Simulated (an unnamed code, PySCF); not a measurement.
System: C$_{4}$H$_{5}$N, net charge 0, singlet state. 
Coordinates optimised at B3LYP-D3(BJ)/def2-TZVP (unnamed code):
```xyz
10

C     -2.1869     0.0014    -0.0997
C     -1.0155     0.1347     0.5022
C      0.1869    -0.7208     0.1919
C      1.3507     0.0760    -0.1935
N      2.2591     0.7158    -0.4883
H     -3.0292     0.6267     0.1648
H     -2.3480    -0.7354    -0.8782
H     -0.8741     0.8865     1.2709
H     -0.0398    -1.4231    -0.6129
H      0.4670    -1.3137     1.0688
```


Wanted: enthalpy of formation at 298 K (from the atomisation energy, B3LYP-D3(BJ)/def2-TZVP harmonic zero-point and thermal terms from PySCF, and the atoms' enthalpies of formation in the G2/97 table; no spin-orbit terms, and no core term in the frozen-core levels), in kcal/mol. Valence correlation only, unless marked. UHF or UKS for open shells. No spin-orbit coupling. Non-relativistic unless marked X2C. The coupled-cluster limit lacks core correlation, which all-electron functionals hold. CBS marks a two-point X^-3 extrapolation of the correlation energy; Hartree-Fock from the larger set. The bracket is a focal-point correction in the basis named.

```
level                            program  enthalpy of formation at 298 K (kcal/mol)
------------------------  --------------  -----------------------------------------
revPBE-D3(BJ)/def2-TZVPD  unnamed + dftd3                                       36.0
revPBE-D4/def2-TZVPD     unnamed + dftd4                                       33.9
```

Q: What does RI-MP2/CBS(aug-cc-pVTZ,aug-cc-pVQZ)+[CCSD(T)-MP2]/aug-cc-pVTZ (unnamed code) give?

A: 43.5 kcal/mol
